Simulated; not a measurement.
The input, for the program:

```yaml
crystal:
  periodic: [false, false, false]
  atoms:
    - {symbol: Si, position_ang: [0.000000, 0.032553, 0.617233]}
    - {symbol: C, position_ang: [0.000000, -0.127023, -1.268554]}
    - {symbol: H, position_ang: [0.000000, 0.606549, -2.082531]}
basis:
  gaussian: {orbitals: 6-31G}
magnetization: {spin_polarized: false, initial_magnetization: 3}
correlation: {active_space: {ras: {orbitals: [3, 3, 12], electrons: 10, max_holes: 2, max_particles: 2}, fixed_orbitals: true}}
output: {forces: true}
```

```sh
$ dft run in.yaml --threads 1 --pin off --events-out ev --progress --plain --max-ram 2393MiB
```

Problem. How does this run end?

Solution. Stopped by an error. The input was made wrong on purpose (electron count of the space is wrong), so the run isn't a sound calculation of what was asked.
```
299 factors; integrals over basis functions are off by at most 2.7e-4 eV
mean field evaluation 1: about -8901.4678 eV, gradient 8.4e0 eV
mean field evaluation 2: about -8901.4691 eV, gradient 8.4e0 eV
mean field evaluation 4: about -8902.5932 eV, gradient 2.1e0 eV
mean field evaluation 8: about -8902.6752 eV, gradient 1.3e-1 eV
mean field evaluation 16: about -8900.0902 eV, gradient 4.7e-3 eV
mean field evaluation 32: about -8902.2677 eV, gradient 1.7e0 eV
mean field evaluation 64: about -8900.0901 eV, gradient 1.1e-4 eV
mean field -8902.67560752 eV, -327.1672941260 hartree, gradient 3.0e-6 eV, S^2 3.750000; 10 other end points of the search recorded, 0 dependent functions left out
reference -8902.67560752 eV, -327.1672941260 hartree; 12, 9 occupied and 12, 15 virtual orbitals, 299 factors
Error: 10 electrons in 18 orbitals form no window around the highest filled level of the reference
```

Timing: the run behind this (3 atoms in its input) lasted 0.36 s of wall time on one thread of Arm Neoverse V1. The host was shared, and the program was a development build.
